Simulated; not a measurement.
One change: `C=C(N)CN` becomes `C=CCN`.

PBE0-D4/def2-TZVP geometries, multiplicity 1. Each molecule was computed in one conformer, which needn't be the lowest.

```json
{"property": "size of the dipole moment (ωB97M-V/def2-TZVPP) / D", "`C=C(N)CN`": "1.69"}
{"property": "LUMO energy (PBE/def2-TZVPP) / eV", "`C=C(N)CN`": "-0.14"}
{"property": "zero-point energy (PBE0-D4/def2-TZVP) / kJ/mol", "`C=C(N)CN`": "304.5"}
{"property": "HOMO energy (ωB97M-V/def2-TZVPP) / eV", "`C=C(N)CN`": "-8.03"}
{"property": "HOMO energy (B3LYP/def2-TZVPP) / eV", "`C=C(N)CN`": "-5.60"}
{"property": "HOMO–LUMO gap (B3LYP/def2-TZVPP) / eV", "`C=C(N)CN`": "6.03"}
```

Question: Give the same properties after the change, and the shifts. (Best estimate.)

Answer: The calculation gave: 
```json
{"property": "size of the dipole moment (ωB97M-V/def2-TZVPP) / D", "`C=CCN`": "1.41", "shift": "-0.28"}
{"property": "LUMO energy (PBE/def2-TZVPP) / eV", "`C=CCN`": "-0.79", "shift": "-0.65"}
{"property": "zero-point energy (PBE0-D4/def2-TZVP) / kJ/mol", "`C=CCN`": "256.6", "shift": "-47.9"}
{"property": "HOMO energy (ωB97M-V/def2-TZVPP) / eV", "`C=CCN`": "-9.28", "shift": "-1.25"}
{"property": "HOMO energy (B3LYP/def2-TZVPP) / eV", "`C=CCN`": "-6.65", "shift": "-1.05"}
{"property": "HOMO–LUMO gap (B3LYP/def2-TZVPP) / eV", "`C=CCN`": "6.63", "shift": "0.60"}
```

With PBE0 the HOMO falls by 1.07 eV and the LUMO falls by 0.50 eV, so the gap widens by about 0.57 eV. PBE moves the HOMO by -0.73 eV and ωB97M-V by -1.25 eV. The zero-point energy changes by -47.9 kJ/mol with -6 modes. Dipoles are sizes alone; their direction can turn.

B3LYP here is the variant with VWN-RPA as its local correlation; programs differ in this.

Positive LUMOs are unbound, so they and the gaps depend on the basis.

Wall times of runs on species here (11 to 13 atoms): PBE0-D4/def2-TZVPP single point (2 runs), 1.9 to 2 s each; B97M-V/def2-TZVPP single point (2 runs), 6 to 7 s each; wB97M-V/def2-TZVPP single point (2 runs), 7 to 9 s each; PBE0-D4/def2-TZVP relaxation (2 runs), 14 to 18 s each; PBE0-D4/def2-TZVP vibrational analysis (2 runs), 86 s to 2.2 min each. They ran on 2 to 4 threads of Arm Neoverse V2 (where recorded). Some hosts were shared, and the program was a development build.
